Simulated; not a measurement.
Reaction: C2H2Cl (SMILES [C](=C)Cl, doublet) → C2H2Cl (SMILES [CH]=CCl, doublet)
Each species at its own B3LYP-D3(BJ)/def2-TZVP minimum.

Total energies in hartree. Radicals and triplets start from unrestricted determinants; spin-orbit coupling is neglected. Cores are frozen in correlated methods. No relativity. The UHF reference of C2H2Cl (C=[C]Cl, doublet) is spin-contaminated (<S^2> up to 0.21 over the pure value in the sets run). The UHF reference of C2H2Cl ([CH]=CCl, doublet) is spin-contaminated (<S^2> up to 0.20 over the pure value in the sets run).

```tsv
species	HF/cc-pV(T+d)Z	CCSD(T)/cc-pV(T+d)Z	HF/cc-pV(Q+d)Z	CCSD(T)/cc-pV(Q+d)Z	CCSD(T)/cc-pV(D+d)Z	CCSDT(Q)/cc-pV(D+d)Z
1: C2H2Cl (SMILES Cl[C]=C, doublet)	-536.36027	-536.89388	-536.36887	-536.93855	-536.74620	-536.74887
2: C2H2Cl (SMILES ClC=[CH], doublet)	-536.35607	-536.88771	-536.36458	-536.93252	-536.73917	-536.74177
```

Task: Work out the isomerisation energy (enthalpy at 298 K, B3LYP-D3(BJ) rigid-rotor harmonic-oscillator terms) in kcal/mol: take Hartree-Fock from cc-pV(Q+d)Z, extrapolate the CCSD(T) correlation energy as X^-3 (X = 3, 4), and add CCSDT(Q) - CCSD(T) in cc-pV(D+d)Z. The further terms named in the bracket sum to -0.00047 hartree. 1 hartree = 627.51 kcal/mol.

Result: 
Species 1: correlation (64·(-0.56968) - 27·(-0.53361))/37 = -0.59600; step -0.00267; E1 = -536.36887 + (-0.59600) + (-0.00267) = -536.96754
Species 2: correlation (64·(-0.56794) - 27·(-0.53164))/37 = -0.59443; step -0.00260; E2 = -536.36458 + (-0.59443) + (-0.00260) = -536.96161
-1·E1 +1·E2 -0.00047 = 0.00546 hartree = 3.4 kcal/mol.
